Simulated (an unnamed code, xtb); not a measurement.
Two isomers of C6H9+

Structure a is `CC1=C[CH+]CC1`, a singlet and structure b is `Cc1c(C)[c+]1C`, a singlet. Both are isolated ions in the gas phase, relaxed with r2SCAN-D4/def2-SVP; the shapes shown needn't be the lowest conformers.

a (Å):

```xyz
15

C    -2.6784    1.1830   -1.6917
C    -1.5037    0.8422   -0.8847
C    -0.5440    1.7550   -0.3987
C     0.3807    1.0656    0.3627
C     0.0816   -0.3745    0.4262
C    -1.1755   -0.5290   -0.4272
H    -3.5125    1.3841   -0.9867
H    -3.0111    0.3512   -2.3292
H    -2.5369    2.1039   -2.2748
H    -0.5397    2.8291   -0.5966
H     1.2385    1.5260    0.8658
H     0.9461   -0.9721    0.0756
H    -0.0487   -0.6952    1.4794
H    -1.0331   -1.1888   -1.3059
H    -2.0356   -0.9784    0.1062
```

b (Å):

| atom | x (Å) | y (Å) | z (Å) |
| --- | --- | --- | --- |
| C | -1.6701 | 0.3802 | -2.6669 |
| C | -1.2848 | 0.4983 | -1.2607 |
| C | -0.6110 | 1.1664 | -0.2590 |
| C | 0.2398 | 2.2750 | 0.1734 |
| C | -1.3006 | 0.0064 | 0.0284 |
| C | -1.7573 | -0.9883 | 0.9989 |
| H | -1.7168 | 1.3638 | -3.1542 |
| H | -0.8870 | -0.2059 | -3.1814 |
| H | -2.6178 | -0.1634 | -2.7810 |
| H | 0.0958 | 3.1619 | -0.4588 |
| H | 1.2916 | 1.9554 | 0.0586 |
| H | 0.0817 | 2.5149 | 1.2336 |
| H | -1.9362 | -1.9621 | 0.5229 |
| H | -2.7221 | -0.6386 | 1.4094 |
| H | -1.0564 | -1.0818 | 1.8396 |

Runs give these differences E(b) − E(a): GFN2-xTB +1.077 eV; HF/STO-3G +0.836 eV (at GFN2-xTB geometries); r2SCAN-D4/def2-SVP//GFN2-xTB +0.673 eV.

Task: Estimate E(b) − E(a) at the level CCSD(T)/def2-SVP + ΔMP2/def2-TZVPP.

Result: Calculated at CCSD(T)/def2-SVP + ΔMP2/def2-TZVPP: E(b) − E(a) = +0.663 eV, so structure a lies lower.

The same difference at several levels:

| level | geometry | E(b) − E(a) (eV) | departure from the last row (eV) | job, with rough time for the two |
| --- | --- | --- | --- | --- |
| GFN2-xTB | GFN2-xTB | +1.077 | +0.413 | optimisation |
| HF/STO-3G | GFN2-xTB | +0.836 | +0.172 | single point, 0.78 s |
| r2SCAN-D4/def2-SVP//GFN2-xTB | GFN2-xTB | +0.673 | +0.010 | single point, 6.6 s |
| r2SCAN-D4/def2-SVP | r2SCAN-D4/def2-SVP | +0.680 | +0.017 | optimisation, 2.6 min |
| HF/def2-SVP | r2SCAN-D4/def2-SVP | +0.358 | −0.305 | part of the CCSD(T) run |
| MP2/def2-SVP | r2SCAN-D4/def2-SVP | +0.464 | −0.199 | part of the CCSD(T) run |
| CCSD(T)/def2-SVP | r2SCAN-D4/def2-SVP | +0.560 | −0.103 | single point |
| CCSD(T)/def2-SVP + ΔMP2/def2-TZVPP | r2SCAN-D4/def2-SVP | +0.663 |  | single point, 83 s |

As drawn, b has 3 C∷C in place of 2 C–C, 1 C=C (∷ is an aromatic bond). Structure a has a 5-membered ring, b a 3-membered ring (with an aromatic ring).

The levels shown agree on the order. The largest departure from CCSD(T)/def2-SVP + ΔMP2/def2-TZVPP is that of GFN2-xTB, 0.413 eV. The last row adds to CCSD(T) the change of the MP2 difference between the two basis sets, here +0.103 eV.

With thermal terms from frequencies at re-optimised GFN2-xTB minima (ideal gas, soft modes damped towards free rotors, one conformer each, 298.15 K, 1 atm): the zero-point term adds −0.066 eV; ΔH is +0.658 and ΔG +0.503 eV.

The correlated steps freeze 6 core orbitals. Programs: unnamed code, xtb 6.7.1; the last row on 2 threads of Intel(R) Xeon(R) Processor @ 2.70GHz on a shared host.
